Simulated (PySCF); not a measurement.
Input file for PySCF: R-B3LYP/6-31G* on SiH4 (SMILES [SiH4]) with ghost functions, monomers drawn apart or pushed together.

```python
from pyscf import gto, scf, dft, mp
from pyscf.data.elements import chemcore

mol = gto.M(
    atom='''
    Si    0.06141638    0.36588420    4.90234792
    H     0.87731262    1.47540972    4.36548158
    H    -1.31958988    0.45694671    4.37736533
    H     0.02620987    0.44350257    6.38111738
    H     0.65103737   -0.93102723    4.49899267
    ghost-Cl   -0.06853986   -0.33803311   -0.32481316
    ghost-H   -0.67544480   -1.32229006    0.22906320
    ''',
    basis='6-31g*',
    cart=True,
    charge=0, spin=0, verbose=3, max_memory=1800)
mf = dft.RKS(mol, xc='b3lyp')
mf.conv_tol = 1e-8
mf.max_cycle = 100
mf.kernel()
if not mf.converged:
    mf = mf.newton().run(mf.mo_coeff, mf.mo_occ)
```

It printed:

```
converged SCF energy = -291.88363710081
```

The run converged.

Cost: roughly 5 core-seconds.
